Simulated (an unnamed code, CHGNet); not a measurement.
2H MoTe2: equilibrium volume per atom by level of theory

No measured value is used here.

```
level (code)           value (Å³/atom)
---------------------  ---------------
CHGNet 0.3.0                     27.46
LDA (unnamed code)                     23.97
PBE (unnamed code)                     28.02
PBEsol+SOC (unnamed code)              24.68
PBE-D3(BJ) (unnamed code)              24.17
PBE-D4 (unnamed code)             (withheld)
r²SCAN (unnamed code)                  27.01
r²SCAN+SOC (unnamed code)              26.99
r²SCAN-D4 (unnamed code)          (withheld)
r²SCAN+rVV10 (unnamed code)       (withheld)
HSE06 (unnamed code)                   26.99
HSE06-D3(BJ) (unnamed code)       (withheld)
```

Fill in the missing entries.


- PBE-D4 (unnamed code), value (Å³/atom): 24.29
- r²SCAN-D4 (unnamed code), value (Å³/atom): 25.87
- r²SCAN+rVV10 (unnamed code), value (Å³/atom): 25.67
- HSE06-D3(BJ) (unnamed code), value (Å³/atom): 22.92

LDA: LDA has no dispersion term either, though it tends to give short spacings of layers, chains or molecules. PBE, r²SCAN, r²SCAN+SOC, HSE06: for a layered or molecular solid the relaxed cell lies over 5 % above the published volume, where the minimum can be shallow. PBE, PBEsol+SOC, r²SCAN, r²SCAN+SOC, HSE06: the cell comes from a level without a dispersion term, which matters for the spacing of layers, chains or molecules. PBE-D3(BJ): a distance lies near a switch of the dispersion term, which can move the cell. Cutoffs and k meshes differ between the levels. The unnamed code's density-functional and Hartree–Fock values are scalar-relativistic unless marked +SOC, with PAW data made under PBE.

Machine-learned potentials (CHGNet 0.3.0) are trained on DFT data: a solid inside that data is no test of them.
